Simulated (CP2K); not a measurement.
# CH4BO (SMILES [BH]OC): UPBE/TZV2P-MOLOPT-PBE-GTH (core potential), part 2 of 2

CP2K 2026.2. The steps go on from the part before.

## 3. The distorted shape

Input file qs.inp:

```
&GLOBAL
  PROJECT_NAME qs
  RUN_TYPE ENERGY
  PRINT_LEVEL MEDIUM
&END GLOBAL

&FORCE_EVAL
  METHOD QS
  &DFT
    BASIS_SET_FILE_NAME BASIS_MOLOPT_UZH
    POTENTIAL_FILE_NAME POTENTIAL_UZH
    MULTIPLICITY 2
    LSD T
    &QS
      METHOD GPW
      EPS_DEFAULT 1.0E-10
    &END QS
    &MGRID
      CUTOFF 400
      REL_CUTOFF 50
      NGRIDS 4
    &END MGRID
    &POISSON
      PERIODIC NONE
      POISSON_SOLVER MULTIPOLE
    &END POISSON
    &SCF
      SCF_GUESS ATOMIC
      EPS_SCF 1.0E-05
      MAX_SCF 40
      &OT
        MINIMIZER DIIS
        PRECONDITIONER FULL_ALL
      &END OT
      &OUTER_SCF
        EPS_SCF 1.0E-05
        MAX_SCF 2
      &END OUTER_SCF
    &END SCF
    &XC
      &XC_FUNCTIONAL PBE
      &END XC_FUNCTIONAL
    &END XC
    &PRINT
      &MOMENTS
        PERIODIC F
        REFERENCE COM
        MAX_MOMENT 1
      &END MOMENTS
      &MO_CUBES
        NLUMO 2
        NHOMO -1
        WRITE_CUBE F
      &END MO_CUBES
      &HIRSHFELD OFF
      &END HIRSHFELD
    &END PRINT
  &END DFT
  &SUBSYS
    &CELL
      ABC 10.4 9.1 9.3
      PERIODIC NONE
    &END CELL
    &COORD
      UNIT bohr
      B     -2.7762590    -1.8159852    -0.2988640
      O     -0.7973378    -1.2139185     1.0946201
      C      0.9310057     0.7621681     0.4887739
      H     -3.3599954    -0.7738013    -2.2428252
      H      0.3935676     1.6983384    -1.2715060
      H      0.9325175     2.1240937     2.0353257
      H      3.0970721    -0.1753666     0.2751441
    &END COORD
    &TOPOLOGY
      &CENTER_COORDINATES
      &END CENTER_COORDINATES
    &END TOPOLOGY
    &KIND B
      BASIS_SET TZV2P-MOLOPT-PBE-GTH-q3
      POTENTIAL GTH-PBE-q3
    &END KIND
    &KIND O
      BASIS_SET TZV2P-MOLOPT-PBE-GTH-q6
      POTENTIAL GTH-PBE-q6
    &END KIND
    &KIND C
      BASIS_SET TZV2P-MOLOPT-PBE-GTH-q4
      POTENTIAL GTH-PBE-q4
    &END KIND
    &KIND H
      BASIS_SET TZV2P-MOLOPT-PBE-GTH-q1
      POTENTIAL GTH-PBE-q1
    &END KIND
  &END SUBSYS
&END FORCE_EVAL
```

Run with:

```sh
$ OMP_NUM_THREADS=1 cp2k.psmp qs.inp > qs.out
```

Output:

```text
CP2K| version string:                                       CP2K version 2026.2
 CP2K| Input file name                                                    qs.inp

 GLOBAL| Basis set file name                                    BASIS_MOLOPT_UZH
 GLOBAL| Potential file name                                       POTENTIAL_UZH
 GLOBAL| Coordinate file name                                      __STD_INPUT__
 GLOBAL| Method name                                                        CP2K
 GLOBAL| Project name                                                         qs
 GLOBAL| Run type                                                         ENERGY
 GLOBAL| FFT library                                                       FFTW3
 GLOBAL| Diagonalization library                                       ScaLAPACK
 GLOBAL| Global print level                                               MEDIUM
 GLOBAL| Total number of message passing processes                             1
 GLOBAL| Number of threads for this process                                    1
 GLOBAL| CPU model name                                                  UNKNOWN

 CELL| Volume [angstrom^3]:                                           880.152000
 CELL| Vector a [angstrom]:      10.400     0.000     0.000   |a| =    10.400000
 CELL| Vector b [angstrom]:       0.000     9.100     0.000   |b| =     9.100000
 CELL| Vector c [angstrom]:       0.000     0.000     9.300   |c| =     9.300000
 CELL| Angle (b,c), alpha [degree]:                                    90.000000
 CELL| Angle (a,c), beta  [degree]:                                    90.000000
 CELL| Angle (a,b), gamma [degree]:                                    90.000000
 CELL| Numerically orthorhombic:                                             YES
 CELL| Periodicity                                                          NONE

 GENERATE|  Preliminary Number of Bonds generated:                             0
 GENERATE|  Achieved consistency in connectivity generation.

 PW_GRID| Information for grid number                                          1
 PW_GRID| Cutoff [a.u.]                                                     29.4
 PW_GRID| spherical cutoff:                                                   NO
 PW_GRID|   Bounds   1              0      49                Points:          50
 PW_GRID|   Bounds   2              0      49                Points:          50
 PW_GRID|   Bounds   3              0      49                Points:          50
 PW_GRID| Volume element (a.u.^3)  0.4752E-01     Volume (a.u.^3)      5939.5602
 PW_GRID| Grid span                                                    HALFSPACE

 DFT| Spin unrestricted (spin-polarized) Kohn-Sham calculation               UKS
 DFT| Multiplicity                                                             2
 DFT| Number of spin states                                                    2
 DFT| Charge                                                                   0
 DFT| Self-interaction correction (SIC)                                       NO
 DFT| Cutoffs: density                                              1.000000E-10
 DFT|          gradient                                             1.000000E-10
 DFT|          tau                                                  1.000000E-10
 DFT|          cutoff_smoothing_range                               0.000000E+00
 DFT| XC density smoothing                                                  NONE
 DFT| XC derivatives                                                          PW

 FUNCTIONAL| PBE:

 QS| Method:                                                                 GPW
 QS| Density plane wave grid type                        NON-SPHERICAL FULLSPACE
 QS| Number of grid levels:                                                    4
 QS| Density cutoff [a.u.]:                                                200.0
 QS| Multi grid cutoff [a.u.]: 1) grid level                               200.0
 QS|                           2) grid level                                66.7
 QS|                           3) grid level                                22.2
 QS|                           4) grid level                                 7.4
 QS| Grid level progression factor:                                          3.0
 QS| Relative density cutoff [a.u.]:                                        25.0
 QS| Interaction thresholds: eps_pgf_orb:                                1.0E-05
 QS|                         eps_filter_matrix:                          0.0E+00
 QS|                         eps_core_charge:                            1.0E-12
 QS|                         eps_rho_gspace:                             1.0E-10
 QS|                         eps_rho_rspace:                             1.0E-10
 QS|                         eps_gvg_rspace:                             1.0E-05
 QS|                         eps_ppl:                                    1.0E-02
 QS|                         eps_ppnl:                                   1.0E-07

 ATOMIC KIND INFORMATION

  1. Atomic kind: B                                     Number of atoms:       1

     Orbital Basis Set                                   TZV2P-MOLOPT-PBE-GTH-q3

       Number of orbital shell sets:                                           1
       Number of orbital shells:                                               9
       Number of primitive Cartesian functions:                                5
[... 176 lines left out ...]
  Step     Update method      Time    Convergence         Total energy    Change
[... 1 line left out ...]
  Decoupling Energy:                                               0.0034139749
[... 1 line left out ...]
  Decoupling Energy:                                               0.0011644485
[... 1 line left out ...]
  Decoupling Energy:                                               0.0002645784
[... 1 line left out ...]
  Decoupling Energy:                                               0.0001234359
[... 1 line left out ...]
  Decoupling Energy:                                               0.0000290749
[... 1 line left out ...]
  Decoupling Energy:                                               0.0000134521
[... 1 line left out ...]
  Decoupling Energy:                                               0.0000224099
[... 1 line left out ...]
  Decoupling Energy:                                               0.0000242625
[... 1 line left out ...]
  Decoupling Energy:                                               0.0000281669
[... 1 line left out ...]
  Decoupling Energy:                                               0.0000273863
[... 1 line left out ...]
  Decoupling Energy:                                               0.0000282611
[... 1 line left out ...]
  Decoupling Energy:                                               0.0000354575
[... 1 line left out ...]
  Decoupling Energy:                                               0.0000235743
[... 1 line left out ...]
  Decoupling Energy:                                               0.0000402756
[... 1 line left out ...]
  Decoupling Energy:                                               0.0000301813
[... 1 line left out ...]
  Decoupling Energy:                                               0.0000291222
[... 1 line left out ...]
  Decoupling Energy:                                               0.0000305906
[... 1 line left out ...]
  Decoupling Energy:                                               0.0000295848
[... 1 line left out ...]
  Decoupling Energy:                                               0.0000340038
[... 1 line left out ...]
  Decoupling Energy:                                               0.0000307614
[... 1 line left out ...]
  Decoupling Energy:                                               0.0000339763
[... 1 line left out ...]
  Decoupling Energy:                                               0.0000320330
[... 1 line left out ...]
  Decoupling Energy:                                               0.0000329300
[... 1 line left out ...]
  Decoupling Energy:                                               0.0000327154
[... 1 line left out ...]
  Decoupling Energy:                                               0.0000330182
[... 1 line left out ...]
  Decoupling Energy:                                               0.0000331600
[... 1 line left out ...]
  Decoupling Energy:                                               0.0000332518
[... 1 line left out ...]
  Decoupling Energy:                                               0.0000332979
[... 1 line left out ...]
  Decoupling Energy:                                               0.0000333097
    29 OT DIIS     0.15E+00    2.0     0.00001390       -26.8412274777 -3.41E-07
  Decoupling Energy:                                               0.0000333246
    30 OT DIIS     0.15E+00    2.0     0.00000942       -26.8412276907 -2.13E-07

  *** SCF run converged in    30 steps ***

  Electronic density on regular grids:        -17.0000000002       -0.0000000002
  Core density on regular grids:               16.9999999986       -0.0000000014
  Total charge density on r-space grids:       -0.0000000016
  Total charge density g-space grids:          -0.0000000016

  Overlap energy of the core charge distribution:               0.00000382925063
  Self energy of the core charge distribution:                -66.55299937136530
  Core Hamiltonian energy:                                     19.94626366841219
  Hartree energy:                                              27.42869583816695
  Exchange-correlation energy:                                 -7.66319165518716

  Total energy:                                               -26.84122769072269

  outer SCF iter =    1 RMS gradient =   0.94E-05 energy =        -26.8412276907
  outer SCF loop converged in   1 iterations or   30 steps

  Integrated spin density:                                          1.0000000000
  Integrated absolute spin density:                                 1.0623691971
  Ideal and single determinant S**2 :                    0.750000       0.753413

 !-----------------------------------------------------------------------------!
                     Mulliken Population Analysis

 #  Atom  Element  Kind  Atomic population (alpha,beta) Net charge  Spin moment
       1     B        1         1.866681     0.945766     0.187553     0.920915
       2     O        2         3.227126     3.243260    -0.470386    -0.016134
       3     C        3         1.836922     1.779441     0.383637     0.057481
       4     H        4         0.553600     0.499185    -0.052786     0.054415
       5     H        4         0.516719     0.524380    -0.041099    -0.007661
       6     H        4         0.488853     0.492739     0.018407    -0.003886
       7     H        4         0.510099     0.515229    -0.025327    -0.005130
 # Total charge and spin        9.000000     8.000000     0.000000     1.000000

 !-----------------------------------------------------------------------------!

 ELECTRIC/MAGNETIC MOMENTS
  Reference Point [Bohr]              9.24589303      7.81403557      9.33293843
  Charges
    Electronic=    -17.00000000    Core=    17.00000000    Total=     0.00000000
  Dipoles are based on the traditional operator.
  Dipole moment [Debye]
    X=  0.1481563E+01 Y=  0.1699813E+01 Z= -0.3825985E+00  Total=      2.2870884

  Eigenvalues of the occupied subspace spin            1
 ---------------------------------------------
      -0.97419449     -0.64546056     -0.49262261     -0.43160888
      -0.41229898     -0.37057842     -0.30447034     -0.29504845
      -0.15832989
 Fermi Energy [eV] :   -4.308375

  Eigenvalues of the occupied subspace spin            2
 ---------------------------------------------
      -0.97298983     -0.64166740     -0.48753580     -0.42729991
      -0.41038782     -0.35852095     -0.29810882     -0.29251001
 Fermi Energy [eV] :   -7.959602

  Using OT eigensolver for additional unoccupied orbitals spin            1
  Lowest Eigenvalues of the unoccupied subspace spin            1
 -----------------------------------------------------
 WARNING : did not converge in ot_eigensolver
 number of iterations          299  exceeded maximum
 current gradient / target gradient   2.3918334877834176E-004  /    1.0000000000000001E-005
      -0.05627403      0.02751124

  Using OT eigensolver for additional unoccupied orbitals spin            2
  Lowest Eigenvalues of the unoccupied subspace spin            2
 -----------------------------------------------------
 WARNING : did not converge in ot_eigensolver
 number of iterations          299  exceeded maximum
 current gradient / target gradient   9.8467516202166709E-005  /    1.0000000000000001E-005
      -0.06010916     -0.03101721

 HOMO - LUMO gap [eV] :    2.777081
 HOMO - LUMO gap [eV] :    6.323949

 ENERGY| Total FORCE_EVAL ( QS ) energy [hartree]            -26.841227690722693

 MEMORY| Estimated peak process memory [MiB]                                 975

 -------------------------------------------------------------------------------
 ----                             MULTIGRID INFO                            ----
 -------------------------------------------------------------------------------
 count for grid        1:          54456          cutoff [a.u.]          200.00
 count for grid        2:          31049          cutoff [a.u.]           66.67
 count for grid        3:          19079          cutoff [a.u.]           22.22
 count for grid        4:           5621          cutoff [a.u.]            7.41
 total gridlevel count  :         110205

 -------------------------------------------------------------------------------
 -                                                                             -
 -                                T I M I N G                                  -
 -                                                                             -
 -------------------------------------------------------------------------------
 SUBROUTINE                       CALLS  ASD         SELF TIME        TOTAL TIME
                                MAXIMUM       AVERAGE  MAXIMUM  AVERAGE  MAXIMUM
 CP2K                                 1  1.0    0.132    0.132   64.078   64.078
 qs_energies                          1  2.0    0.000    0.000   63.547   63.547
 scf_env_do_scf                       1  3.0    0.000    0.000   60.248   60.248
 scf_env_do_scf_inner_loop           30  4.0    0.003    0.003   58.428   58.428
 qs_ks_update_qs_env                 31  5.0    0.000    0.000   49.817   49.817
 rebuild_ks_matrix                   30  6.0    0.000    0.000   49.813   49.813
 qs_ks_build_kohn_sham_matrix        30  7.0    0.004    0.004   49.813   49.813
 qs_vxc_create                       30  8.0    0.001    0.001   39.013   39.013
 xc_vxc_pw_create                    30  9.0    0.536    0.536   39.013   39.013
 fft_wrap_pw1pw2                   1001 10.4    0.019    0.019   34.462   34.462
 fft_wrap_pw1pw2_200                635 11.9    0.199    0.199   33.243   33.243
 xc_rho_set_and_dset_create          30 10.0    0.534    0.534   22.742   22.742
 xc_pw_derive                       360 11.0    0.004    0.004   20.756   20.756
 fft3d_s                           1002 12.4   20.086   20.086   20.096   20.096
 xc_pw_divergence                    60 10.0    0.002    0.002   15.380   15.380
 -------------------------------------------------------------------------------

 -------------------------------------------------------------------------------
```

Wall time 65 s (1 thread of Arm Neoverse V1, shared host); peak memory 0.95 GiB.

## 4. Outcome

The summary covers parts 1 to 2.

Level: UPBE/TZV2P-MOLOPT-PBE-GTH (core potential).

```
                                                         quantity         value
                                        first shape: total energy  -26.85197 Eh
                                       first shape: dipole moment        2.38 D
                  first shape: HOMO energy (highest over α and β)      -4.27 eV
                   first shape: LUMO energy (lowest over α and β)      -1.60 eV
                                                first shape: ⟨S²⟩         0.753
                                    distorted shape: total energy  -26.84123 Eh
                                   distorted shape: dipole moment        2.29 D
              distorted shape: HOMO energy (highest over α and β)      -4.31 eV
               distorted shape: LUMO energy (lowest over α and β)      -1.64 eV
                                            distorted shape: ⟨S²⟩         0.753
energy change with the C3–H7 bond stretched from 1.090 to 1.254 Å      0.292 eV
```

In words: With the C3–H7 bond stretched from 1.090 to 1.254 Å the energy rises by 0.29 eV (28.2 kJ/mol). The first shape isn't relaxed at this level, so the change isn't measured from a minimum.
